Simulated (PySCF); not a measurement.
Gas-phase reaction: 2 AlCl2 + Cl2 + 2 NH2 + 2 H = 2 AlCl3.NH3

Energies from PySCF, thermal terms from the rigid-rotor harmonic-oscillator model, ideal gas at 1 bar. † marks an energy on the PBE0/def2-TZVP geometry and frequencies. Open shells (unrestricted): AlCl2 (multiplicity 2), NH2 (multiplicity 2), H (multiplicity 2); the rest are closed-shell singlets. Adducts (AlCl3.NH3) have no counterpoise correction, and HF, PBE, BLYP, B3LYP and PBE0 lack dispersion. The harmonic model lacks anharmonicity and excited electronic states, which grow with temperature; levels with a mode under 35 cm⁻¹ are left out. Soft modes under 120 cm⁻¹ make the harmonic entropy rough for AlCl3.NH3.

ΔH° and ΔS° at 298 K: HF/def2-TZVP† -1586 kJ, -677 J/K; PBE0/def2-SVP† -1931 kJ, -677 J/K; LDA/def2-TZVP† -2063 kJ, -677 J/K.

Task: With the heat capacities included, give log10 K (1 bar) at 600, 1200, 1400, 2000, 2500 K from HF/def2-TZVP†, PBE0/def2-SVP†, LDA/def2-TZVP†.

Result: 
```json
[
 {"T (K)": "600", "HF/def2-TZVP†": "102.6", "PBE0/def2-SVP†": "132.6", "LDA/def2-TZVP†": "144.1"},
 {"T (K)": "1200", "HF/def2-TZVP†": "33.6", "PBE0/def2-SVP†": "48.6", "LDA/def2-TZVP†": "54.4"},
 {"T (K)": "1400", "HF/def2-TZVP†": "23.8", "PBE0/def2-SVP†": "36.7", "LDA/def2-TZVP†": "41.6"},
 {"T (K)": "2000", "HF/def2-TZVP†": "6.4", "PBE0/def2-SVP†": "15.4", "LDA/def2-TZVP†": "18.8"},
 {"T (K)": "2500", "HF/def2-TZVP†": "-1.6", "PBE0/def2-SVP†": "5.6", "LDA/def2-TZVP†": "8.3"}
]
```
